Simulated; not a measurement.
Input file for the program: R-CAM-B3LYP/def2-TZVPPD on CH2F2 (SMILES FCF) with ghost functions. Files ending in .json are basis or fitting sets from the Basis Set Exchange.

Input:
```yaml
crystal:
  periodic: [false, false, false]
  atoms:
    - {symbol: F, position_ang: [0.42699031, 0.61365547, 3.29139743]}
    - {symbol: C, position_ang: [-0.00055058, -0.50625319, 3.94286119]}
    - {symbol: F, position_ang: [-1.35683748, -0.56578898, 3.85064845]}
    - {symbol: H, position_ang: [0.27735536, -0.42232211, 4.99453517]}
    - {symbol: H, position_ang: [0.42380220, -1.37995181, 3.44691698]}
basis:
  gaussian:
    orbitals: def2-TZVPPD.json
    ghost_atoms:
      - {symbol: Si, position_ang: [-0.08844837, 0.05609210, 0.07425440]}
      - {symbol: H, position_ang: [0.20433039, -1.17421800, 0.84566938]}
      - {symbol: H, position_ang: [-1.31282739, 0.69460376, 0.60054249]}
      - {symbol: H, position_ang: [-0.29472636, -0.31395754, -1.34560938]}
      - {symbol: H, position_ang: [1.05693863, 0.98628997, 0.17453923]}
hamiltonian:
  xc: {name: CAM-B3LYP}
scf: {lower_state_search: off}
```

It printed:

```
Functional definition: CAM-B3LYP
[...]
these checks for a lower state are left out or cut short: stability, starts, cluster_reference, orbital_swaps, neighbouring_geometries, increment
integrals: 0.24 GiB planned
1196 factors; their error is unknown
integrals: 0.27 GiB planned
390 factors; integrals over basis functions are off by at most 3.5e-5 eV
mean field: 1.72 GiB planned
mean field evaluation 1: about -6503.0685 eV, gradient 3.1e1 eV
mean field evaluation 2: about -6502.7845 eV, gradient 3.7e1 eV
mean field evaluation 4: about -6504.3699 eV, gradient 8.7e-1 eV
mean field evaluation 8: about -6504.3706 eV, gradient 4.3e-1 eV
mean field evaluation 16: about -6504.3708 eV, gradient 7.1e-6 eV
mean field -6504.37079862 eV, -239.0312180284 hartree, gradient 7.1e-6 eV, S^2 0.000000; 0 other end points of the search recorded, 0 dependent functions left out
reference -6504.37090890 eV, -239.0312220810 hartree; 13, 13 occupied and 254, 254 virtual orbitals, 1196 factors
Total energy: -6504.37090890 eV, -239.0312220810 hartree
Checks for a lower state left out: stability, starts, cluster_reference, orbital_swaps, neighbouring_geometries, increment
```

The calculation finished and met its thresholds.

Cost: roughly 3 core-seconds.
